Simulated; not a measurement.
Program: an electronic-structure code.

Input:

```yaml
crystal:
  periodic: [false, false, false]
  atoms:
    - { symbol: C, position_ang: [0.143396, 0.973376, -0.063371] }
    - { symbol: C, position_ang: [-0.072432, -0.516118, -0.202453] }
    - { symbol: O, position_ang: [-0.069562, -1.119923, 1.014559] }
    - { symbol: S, position_ang: [-0.290481, -1.354762, -1.622994] }
    - { symbol: H, position_ang: [1.105389, 1.165166, 0.45803] }
    - { symbol: H, position_ang: [-0.655712, 1.40911, 0.573629] }
    - { symbol: H, position_ang: [0.146608, 1.46759, -1.047989] }
    - { symbol: H, position_ang: [-0.215106, -2.081439, 0.834789] }
basis:
  gaussian: { orbitals: cc-pVDZ }
hamiltonian:
  xc: blyp
neb:
  order_check: false
  images: 0
  f_tol: 0.05
  max_iterations: 8
  initial_path: idpp
  optimiser: lbfgs
  climbing: immediate
  final_atoms:
    - { symbol: C, position_ang: [0.12265453, 0.80599534, -0.03134361] }
    - { symbol: C, position_ang: [-0.10753137, -0.64595948, -0.41521286] }
    - { symbol: O, position_ang: [-0.14864062, -1.51819608, 0.63657372] }
    - { symbol: S, position_ang: [-0.30526304, -1.20586712, -1.95994301] }
    - { symbol: H, position_ang: [1.07653267, 0.9117844, 0.53249904] }
    - { symbol: H, position_ang: [-0.69561322, 1.16382382, 0.63301457] }
    - { symbol: H, position_ang: [0.16274298, 1.44949851, -0.9252851] }
    - { symbol: H, position_ang: [-0.01278192, -1.0180794, 1.47389725] }
```

Run as:

```bash
$ dft run input.yaml --threads 1 --pin off --max-ram 2048MiB --backend cpu --events-out ev --progress --plain --runs-dir out
```

Q: What happens when this is run?

A: The program refused the input.

```
Error: invalid value for `neb.images`: must be ≥ 1; got 0
```

The BLYP/cc-pVDZ path search behind this (8 atoms in its input) lasted 0.03 s of wall time on one thread of Arm Neoverse V2. The host was shared, and the program was a development build.
